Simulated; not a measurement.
Wurtzite MgTe, treated with r²SCAN (PAW).

Run with plane-wave cutoff 560 eV, 12×12×6 k mesh (along the axes of the cell as run), Fermi–Dirac smearing 0.01 eV, scalar-relativistic PAW data made under PBE.

A third-order Birch–Murnaghan fit to the energies gives V0 = 33.809 Å³/atom, B0 = 37.4 GPa, B′ = 4.1.

| V (Å³/atom) | P (GPa) |
|---|---|
| 32.469 | 1.644 |
| 33.145 | ? |
| 33.822 | -0.014 |
| 34.498 | ? |
| 35.175 | ? |

Estimate the withheld pressures from this fit; the answers are the runs' own values.


- 33.145, P (GPa): 0.773
- 34.498, P (GPa): -0.724
- 35.175, P (GPa): -1.365

The formula P = (3/2) B0 (x^(7/3) − x^(5/3)) [1 + (3/4)(B′ − 4)(x^(2/3) − 1)] with x = V0/V meets the computed pressures within 0.01 GPa when these rounded values are put in.

Shape and atoms are relaxed at each volume.

Note: the bulk modulus comes from volumes at which shape and atoms were relaxed.

Spin–orbit coupling is not included.

Static lattice: no zero-point or thermal effects.
